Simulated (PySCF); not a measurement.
**One shape, several levels: C2H7P (dimethylphosphine)**

Wanted: a comparison of 6 runs (BHLYP/6-311+G**, BLYP/6-311+G**, M06-L/6-311+G**, SVWN5/6-311+G**, r2SCAN/6-311+G**, revPBE/6-311+G**) of C2H7P (dimethylphosphine). The job is set up through a Python script.

The results are computed with PySCF 2.14.0.

## 1. Starting point

C2H7P: 10 atoms, total charge 0, spin state singlet. As SMILES, `CPC`. The C1–H6 distance was set to 2.403 Å, away from the relaxed value. At this shape a bond of the SMILES string is far longer than usual.

Bond lengths: C1–P2 1.844 Å, P2–C3 1.844 Å, C1–H4 1.092 Å, C1–H5 1.092 Å, P2–H7 1.422 Å, C3–H8 1.092 Å, C3–H9 1.092 Å, C3–H10 1.092 Å. Some angles: C1–P2–C3 100.2°, C1–P2–H7 97.1°, C3–P2–H7 97.1°, P2–C1–H4 113.1°, P2–C1–H5 109.3°, P2–C3–H8 108.8°, P2–C3–H9 109.3°, P2–C3–H10 113.1°, H4–C1–H5 109.1°, H8–C3–H9 107.6°.

## 2. A single-point energy at BHLYP/6-311+G(d,p) (run 1)

input.py reads:

```python
from pyscf import gto, dft

system = gto.Mole()
system.atom = '''
C        0.060505       0.293553      -1.715284
P        1.642135       0.582793      -0.813144
C        1.650245      -0.879917       0.309126
H       -0.044815      -0.730967      -2.077774
H       -0.003095       0.979673      -2.562054
H       -1.773550       0.787080      -0.243020
H        2.509495       0.047643      -1.804484
H        0.909595      -0.724097       1.096716
H        2.627835      -0.962397       0.788026
H        1.425215      -1.816147      -0.205624
'''
system.spin = 0
system.verbose = 3
system.max_memory = 1860
system.charge = 0
system.basis = '6-311+g**'
system.build()

calc0 = dft.RKS(system, xc='bhandhlyp')
calc0.grids.level = 5
calc0.conv_tol = 1e-10
calc0.kernel()
if not calc0.converged:
    calc0 = calc0.newton().run(calc0.mo_coeff, calc0.mo_occ)

etot = calc0.e_tot
print('E = %.10f Eh' % etot)
```

Launch:

```
$ OMP_NUM_THREADS=1 python input.py
```

The program printed:

```text
converged SCF energy = -421.555725371245
E = -421.5557253712 Eh
```

It took 31 s on 1 thread of Arm Neoverse V1, shared host; peak memory 0.62 GiB.

## 3. A single-point energy at BLYP/6-311+G(d,p) (run 2)

run.py reads:

```python
from pyscf import gto, dft

mol = gto.M(
    atom='''
C      0.114338     0.554735    -3.241417
P      3.103185     1.101319    -1.536619
C      3.118511    -1.662802     0.584163
H     -0.084688    -1.381327    -3.926424
H     -0.005849     1.851314    -4.841580
H     -3.351524     1.487366    -0.459241
H      4.742258     0.090032    -3.409981
H      1.718885    -1.368345     2.072493
H      4.965888    -1.818667     1.489153
H      2.693266    -3.432020    -0.388573
''',
    unit='bohr',
    basis='6-311+g**',
    charge=0,
    verbose=4,
    max_memory=1860,
)

mf = dft.RKS(mol)
mf.xc = 'blyp'
mf.grids.level = 5
mf.conv_tol = 1e-10
mf.kernel()
if not mf.converged:
    mf = mf.newton().run(mf.mo_coeff, mf.mo_occ)

e_final = mf.e_tot
print(f'total energy: {e_final:.8f} hartree')
```

Launch:

```
$ OMP_NUM_THREADS=1 python run.py
```

The program printed:

```text
PySCF version 2.14.0

[... 86 lines left out ...]
converged SCF energy = -421.586851443921
total energy: -421.58685144 hartree
```

It took 33 s on 1 thread of Arm Neoverse V1, shared host; peak memory 0.62 GiB.

Runs 3 to 4 aren't shown in full; the table further down has their settings and results.

## 4. The energy at r2SCAN/6-311+G(d,p) (run 5)

geometry.xyz reads:

```xyz
10
C2H7P
C      0.060505     0.293553    -1.715284
P      1.642135     0.582793    -0.813144
C      1.650245    -0.879917     0.309126
H     -0.044815    -0.730967    -2.077774
H     -0.003095     0.979673    -2.562054
H     -1.773550     0.787080    -0.243020
H      2.509495     0.047643    -1.804484
H      0.909595    -0.724097     1.096716
H      2.627835    -0.962397     0.788026
H      1.425215    -1.816147    -0.205624
```

calc.py reads:

```python
from pyscf import gto, dft

mol = gto.Mole()
mol.atom = 'geometry.xyz'
mol.charge = 0
mol.basis = '6-311+g**'
mol.verbose = 3
mol.max_memory = 1860
mol.build()

calc0 = dft.RKS(mol, xc='r2scan')
calc0.conv_tol = 1e-10
calc0.grids.level = 5
calc0.kernel()
if not calc0.converged:
    calc0 = calc0.newton().run(calc0.mo_coeff, calc0.mo_occ)

etot = calc0.e_tot
print(f'total energy: {etot:.8f} hartree')
```

Launch:

```
$ OMP_NUM_THREADS=1 python calc.py
```

The program printed:

```text
converged SCF energy = -421.549058006933
total energy: -421.54905801 hartree
```

It took 71 s on 1 thread of Arm Neoverse V1, shared host; peak memory 0.69 GiB.

## 5. A single-point energy at revPBE/6-311+G(d,p) (run 6)

mol.xyz reads:

```xyz
10
C2H7P
C      0.060505     0.293553    -1.715284
P      1.642135     0.582793    -0.813144
C      1.650245    -0.879917     0.309126
H     -0.044815    -0.730967    -2.077774
H     -0.003095     0.979673    -2.562054
H     -1.773550     0.787080    -0.243020
H      2.509495     0.047643    -1.804484
H      0.909595    -0.724097     1.096716
H      2.627835    -0.962397     0.788026
H      1.425215    -1.816147    -0.205624
```

input.py reads:

```python
from pyscf import gto, dft

mol = gto.M(
    atom='mol.xyz',
    max_memory=1860,
    verbose=4,
    basis='6-311+g**',
)

mf = dft.RKS(mol)
mf.xc = 'revpbe'
mf.grids.level = 5
mf.conv_tol = 1e-10
mf.kernel()
if not mf.converged:
    mf = mf.newton().run(mf.mo_coeff, mf.mo_occ)

e_final = mf.e_tot
print('E = %.10f Eh' % e_final)
```

Launch:

```
$ OMP_NUM_THREADS=1 python input.py
```

The program printed:

```text
PySCF version 2.14.0

[... 86 lines left out ...]
converged SCF energy = -421.551817709855
E = -421.5518177099 Eh
```

It took 33 s on 1 thread of Arm Neoverse V1, shared host; peak memory 0.62 GiB.

## 6. The series

| run | level | energy (Eh) | dipole moment (D) | HOMO energy (eV) | LUMO energy (eV) | wall time |
| --- | --- | --- | --- | --- | --- | --- |
| 1 | BHLYP/6-311+G** | -421.555725 | 2.16 | -7.87 | -2.45 | 31 s |
| 2 | BLYP/6-311+G** | -421.586851 | 2.00 | -5.75 | -4.08 | 33 s |
| 3 | M06-L/6-311+G** | -421.613440 | 2.04 | -6.03 | -4.05 | 74 s |
| 4 | SVWN5/6-311+G** | -419.597657 | 1.83 | -5.86 | -4.20 | 23 s |
| 5 | r2SCAN/6-311+G** | -421.549058 | 2.05 | -6.05 | -4.13 | 71 s |
| 6 | revPBE/6-311+G** | -421.551818 | 2.00 | -5.82 | -4.14 | 33 s |

## 7. Outcome

| quantity | value |
| --- | --- |
| run 6: total energy | -421.55182 Eh |
| run 6: dipole moment | 2.00 D |
| run 6: HOMO energy | -5.82 eV |
| run 6: LUMO energy | -4.14 eV |
| run 6: HOMO–LUMO gap | 1.69 eV |

What this shows: The dipole moment (its size) runs from 1.83 D (SVWN5/6-311+G**) to 2.16 D (BHLYP/6-311+G**). The HOMO–LUMO gap runs from 1.66 eV (SVWN5/6-311+G**) to 5.42 eV (BHLYP/6-311+G**). Totals of different functionals can't be ranked against each other. In runs 1, 2, 3, 4, 5, 6 a closed-shell determinant meets a far-stretched bond, which it describes badly. All runs together took 4.4 min, the longest 74 s.
